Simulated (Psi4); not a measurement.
# B2NH4 (SMILES B[N]B): a first try and a second

Wanted: energy and one-electron properties of B2NH4, USVWN5/DZ (density fitting, Cartesian functions, IEF-PCM toluene).

The results are computed with Psi4 1.11.

6 further runs of the same task are left out: 3 that didn't finish, 3 set aside as unsound or not needed.

**1. The system as given**

The species is B2NH4 (7 atoms), meant as a doublet with charge 0. As SMILES, `B[N]B`. The coordinates come from a PBE0-D4/def2-TZVP relaxation.

Bond lengths: B1–N2 1.364 Å, N2–B3 1.364 Å, B1–H4 1.203 Å, B1–H5 1.203 Å, B3–H6 1.203 Å, B3–H7 1.203 Å. Angles: B1–N2–B3 179.5°, N2–B1–H4 120.0°, N2–B1–H5 119.8°, N2–B3–H6 119.8°, N2–B3–H7 120.0°, H4–B1–H5 120.2°, H6–B3–H7 120.2°.

**2. Try one**

File calc.inp:

```
memory 1.6 GB

molecule mol {
  0 3
  B     -1.116900     0.208400    -0.746200
  N      0.009000    -0.016800    -0.009000
  B      1.134500    -0.230000     0.732300
  H     -1.409700    -0.541000    -1.640600
  H     -1.814200     1.157300    -0.499400
  H      1.422300     0.533400     1.616700
  H      1.836300    -1.179100     0.500500
  symmetry c1
}

set {
  basis     DZ
  reference uks
  scf_type  df
  pcm       true
}

pcm = {
  Units = Angstrom
  Medium {
    SolverType = IEFPCM
    Solvent = Toluene
  }
  Cavity {
    Type = GePol
    RadiiSet = UFF
    Scaling = False
    Area = 0.3
    Mode = Implicit
  }
}

energy_value, wavefunction = energy('scf', dft_functional={"name": "SVWN5", "x_functionals": {"LDA_X": {}}, "c_functionals": {"LDA_C_VWN": {}}}, return_wfn=True)
oeprop(wavefunction, 'ESP_AT_NUCLEI', 'LOWDIN_CHARGES', 'NO_OCCUPATIONS', 'QUADRUPOLE', title='SCF')
```

On the command line:

```console
psi4 -n 1 calc.inp calc.out
```

calc.out:

```text
Psi4 1.11 release

qcelemental.exceptions.ValidationError: Inconsistent or unspecified chg/mult: sys chg: None, frag chg: [0.0], sys mult: None, frag mult: [3]

Printing out the relevant lines from the Psithon --> Python processed input file:
    from psi4.driver.wrapper_database import database, db, DB_RGT, DB_RXN
    from psi4.driver.wrapper_autofrag import auto_fragments
    psi4_io = core.IOManager.shared_object()
    core.set_memory_bytes(1600000000)

--> mol = geometry("""
      0 3
      B     -1.116900     0.208400    -0.746200
      N      0.009000    -0.016800    -0.009000
      B      1.134500    -0.230000     0.732300
      H     -1.409700    -0.541000    -1.640600

!----------------------------------------------------------------------------------!
!                                                                                  !
!  Inconsistent or unspecified chg/mult: sys chg: None, frag chg: [0.0], sys mult: !
!     None, frag mult: [3]                                                         !
!                                                                                  !
!----------------------------------------------------------------------------------!

    Psi4 run time: 0:00:00.02
```

Wall time 1.2 s (1 thread of Intel Xeon Platinum 8375C at 2.90GHz (Ice Lake), shared host); peak memory 0.13 GiB.

**3. Reading the log**

The program refused the input.

The log says `qcelemental.exceptions.ValidationError: Inconsistent or unspecified chg/mult: sys chg: None, frag chg: [0.0], sys mult: None, frag mult: [3]`. What is wrong: the spin state typed doesn't suit the molecule. To mend it: multiplicity 2 in place of 3.

**4. The mended input**

File job.inp:

```
memory 1600 MB

molecule {
  0 2
  B     -1.116900     0.208400    -0.746200
  N      0.009000    -0.016800    -0.009000
  B      1.134500    -0.230000     0.732300
  H     -1.409700    -0.541000    -1.640600
  H     -1.814200     1.157300    -0.499400
  H      1.422300     0.533400     1.616700
  H      1.836300    -1.179100     0.500500
  symmetry c1
}

set basis DZ
set reference uks
set scf_type df
set pcm true

pcm = {
  Units = Angstrom
  Medium {
    SolverType = IEFPCM
    Solvent = Toluene
  }
  Cavity {
    Type = GePol
    RadiiSet = UFF
    Scaling = False
    Area = 0.3
    Mode = Implicit
  }
}

energy_value, wavefunction = energy("scf", dft_functional={"name": "SVWN5", "x_functionals": {"LDA_X": {}}, "c_functionals": {"LDA_C_VWN": {}}}, return_wfn=True)
oeprop(wavefunction, "ESP_AT_NUCLEI", "LOWDIN_CHARGES", "NO_OCCUPATIONS", "QUADRUPOLE")
```

On the command line:

```console
psi4 -n 1 job.inp job.out
```

job.out:

```text
[...]
  Running in c1 symmetry.
[...]
  Nuclear repulsion =   51.503670153265951
[...]
  Multiplicity = 2
[...]
  Nalpha       = 11
  Nbeta        = 10
[...]
    Number of basis functions: 38
[...]
   @DF-UKS iter   1:  -105.36804855700035   -2.93604e-01   2.23236e-02 ADIIS/DIIS
[...]
   @DF-UKS iter  10:  -105.76665594959462   -1.84609e-09   9.16700e-08 DIIS
[...]
   @S^2 Observed:                7.531595850E-01
[...]
    Orbital Energies [Eh]
    ---------------------
    Alpha Occupied:
       1A    -13.894320     2A     -6.459611     3A     -6.459499
       4A     -0.781658     5A     -0.534047     6A     -0.408397
       7A     -0.388107     8A     -0.373201     9A     -0.320658
      10A     -0.319909    11A     -0.202416
    Alpha Virtual:
      12A     -0.109443    13A     -0.009919    14A      0.078871
      15A      0.088876    16A      0.094167    17A      0.147819
      18A      0.158428    19A      0.169287    20A      0.173594
      21A      0.196257    22A      0.219122    23A      0.289781
      24A      0.307718    25A      0.323876    26A      0.338528
[...]
  @DF-UKS Final Energy:  -105.76665594959462
   => Energetics <=
    Nuclear Repulsion Energy =             51.5036701532659507
    One-Electron Energy =                -244.0754707460865518
    Two-Electron Energy =                 102.1359167133325911
    DFT Exchange-Correlation Energy =     -15.3305105670448256
    Empirical Dispersion Energy =           0.0000000000000000
    VV10 Nonlocal Energy =                  0.0000000000000000
    PCM Polarization Energy =              -0.0002615030617806
    Total Energy =                       -105.7666559495946217
[...]
 Multipole Moments:
 ------------------------------------------------------------------------------------
     Multipole            Electronic (a.u.)      Nuclear  (a.u.)        Total (a.u.)
 ------------------------------------------------------------------------------------
 L = 1.  Multiply by 2.5417464519 to convert [e a0] to [Debye]
 Dipole X            :          0.0004008           -0.0005748           -0.0001740
 Dipole Y            :         -0.0135175            0.0161747            0.0026573
 Dipole Z            :         -0.0047671            0.0057804            0.0010133
 Magnitude           :                                                    0.0028492
 L = 2.  Multiply by 1.3450342976 to convert [e a0^2] to [Debye ang]
 Quadrupole XX       :        -97.8886777           83.3672758          -14.5214019
 Quadrupole XY       :         18.6622637          -18.6078934            0.0543702
[...]
```

Run time: 6.9 s. Hardware: 1 thread of Intel Xeon Platinum 8375C at 2.90GHz (Ice Lake), shared host; peak memory 0.25 GiB.

Atomic charges (e):

| atom | Löwdin |
| --- | --- |
| B1 | -0.047 |
| N2 | -0.220 |
| B3 | -0.047 |
| H4 | +0.079 |
| H5 | +0.079 |
| H6 | +0.079 |
| H7 | +0.079 |

**5. Results**

At USVWN5/DZ (density fitting, Cartesian functions, IEF-PCM toluene):

| quantity | value |
| --- | --- |
| total energy | -105.76666 Eh |
| dipole moment | 0.01 D |
| HOMO energy (highest over α and β) | -5.51 eV |
| LUMO energy (lowest over α and β) | -4.36 eV |
| solvent term in the energy | -0.7 kJ/mol |
| ⟨S²⟩ | 0.753 |
